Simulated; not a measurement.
Input file:

```yaml
crystal:
  periodic: [false, false, false]
  atoms:
    - {symbol: Ga, position_ang: [0.000000, 0.000000, 0.000000]}
    - {symbol: As, position_ang: [0.000000, 0.000000, 5.884000]}
basis:
  gaussian: {orbitals: def2-SVP}
total_charge: 1
magnetization: {spin_polarized: true, initial_magnetization: 3}
correlation: {method: ccsdt_q, electrons: outside_noble_gas}
scf: {lower_state_search: full}
```

```sh
$ dft run in.yaml --threads 1 --pin off --events-out ev --progress --plain --max-ram 2393MiB
```

Task: Roughly how long does this take on 1 thread of Arm Neoverse V1, shared host, and how much host memory?

Result: 11 s wall and 0.22 GiB.

```
897 factors; integrals over basis functions are off by at most 9.6e-8 eV
mean field evaluation 1: about -113108.8932 eV, gradient 7.8e0 eV
mean field evaluation 2: about -113108.8966 eV, gradient 7.8e0 eV
mean field evaluation 4: about -113109.2332 eV, gradient 6.1e-1 eV
mean field evaluation 8: about -113109.2397 eV, gradient 1.9e-3 eV
mean field evaluation 16: about -113109.2339 eV, gradient 6.0e-1 eV
mean field evaluation 32: about -113078.0716 eV, gradient 6.7e1 eV
mean field -113109.23971311 eV, -4156.6878912604 hartree, gradient 4.1e-6 eV, S^2 3.750769; 3 other end points of the search recorded, 0 dependent functions left out
28 core orbitals not correlated: weight in the atoms' cores, before any rotation towards them, 1.000 or more for the frozen orbitals, at most 0.000 for the correlated occupied ones
reference -113109.23971311 eV, -4156.6878912604 hartree; 5, 2 occupied and 31, 34 virtual orbitals, 897 factors
second order -2.20159898 eV of doubles, -0.00000000 eV of singles
cycle   1  -2.71531369 eV  change   -5.1e-1 eV  update   6.5e-2
cycle   2  -2.95485107 eV  change   -2.4e-1 eV  update   2.5e-2
cycle   3  -2.96365885 eV  change   -8.8e-3 eV  update   3.8e-3
cycle   4  -2.96296278 eV  change    7.0e-4 eV  update   5.3e-4
cycle   5  -2.96256564 eV  change    4.0e-4 eV  update   2.6e-4
cycle   6  -2.96241743 eV  change    1.5e-4 eV  update   1.1e-4
cycle   7  -2.96249691 eV  change   -7.9e-5 eV  update   5.4e-5
cycle   8  -2.96252915 eV  change   -3.2e-5 eV  update   5.7e-5
cycle   9  -2.96252301 eV  change    6.1e-6 eV  update   7.5e-5
cycle  10  -2.96251617 eV  change    6.8e-6 eV  update   4.5e-5
cycle  11  -2.96251393 eV  change    2.2e-6 eV  update   2.2e-5
cycle  12  -2.96251348 eV  change    4.6e-7 eV  update   5.8e-6
cycle  13  -2.96251402 eV  change   -5.4e-7 eV  update   3.1e-6
cycle  14  -2.96251460 eV  change   -5.8e-7 eV  update   2.5e-6
cycle  15  -2.96251466 eV  change   -6.2e-8 eV  update   2.2e-6
cycle  16  -2.96251459 eV  change    7.3e-8 eV  update   1.5e-6
cycle  17  -2.96251453 eV  change    5.4e-8 eV  update   6.3e-7
perturbative correction -0.00157809 eV, -0.0000579939 hartree
Total energy: -113112.20380574 eV, -4156.7968196553 hartree
```
